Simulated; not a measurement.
What does this script print? It uses the DFT code, driven from Python.

`c5h10o_energy.py`
```python
import sys

import dft as az
from rdkit import Chem
from rdkit.Chem import AllChem

config = {
    "basis_set": "cc-pVDZ",
    "functional": "pbe",
}


def main() -> None:
    rd = Chem.AddHs(Chem.MolFromSmiles("CC1CCOC1"))
    AllChem.EmbedMolecule(rd, randomSeed=149)
    AllChem.UFFOptimizeMolecule(rd)
    system = az.Crystal.molecule()
    for atom, xyz in zip(rd.GetAtoms(), rd.GetConformer().GetPositions()):
        system = system.atom(atom.GetSymbol(), xyz.round(5).tolist())

    calc = system.calculation()
    calc = calc.basis(gaussian=config["basis_set"]).functional(config["functional"])
    try:
        summary = calc.run().report
    except az.DftError as error:
        sys.exit(f"{type(error).__name__}: {error}")

    print("reference energy %16.6f eV" % summary["reference_energy_ev"])
    print("total energy     %16.6f eV" % summary["free_energy_ev"])
    print("occupied (up, down):", summary["n_occupied"], " virtual:", summary["n_virtual"], " frozen:", summary["n_frozen"])

    field = summary["mean_field"]
    print("<S^2> =", round(abs(field["state"]["spin_squared"]), 4), " relativity:", field["relativity"])
    print("passes:", field["passes"])
    if "symmetry" in field:
        print("occupied orbitals by irrep:", field["symmetry"]["occupied"])


if __name__ == "__main__":
    main()
```

Running `python c5h10o_energy.py` prints:
```text
reference energy     -7385.471839 eV
total energy         -7385.471839 eV
occupied (up, down): [24, 24]  virtual: [110, 110]  frozen: 0
<S^2> = 0.0  relativity: none
passes: {'evaluations': 17, 'products': 11}
occupied orbitals by irrep: [{'A': 24}, {'A': 24}]
```

Total energies depend on the basis set; only differences at equal settings carry meaning. The geometry is a force-field or estimated start, not a minimum of this method, and the basis set is short of its limit. Finished in 5.3 s on 1 thread of Arm Neoverse V2 (shared host), peak memory 0.3 GiB.

(Lines on the test bed's own set-up are left out of the output.)
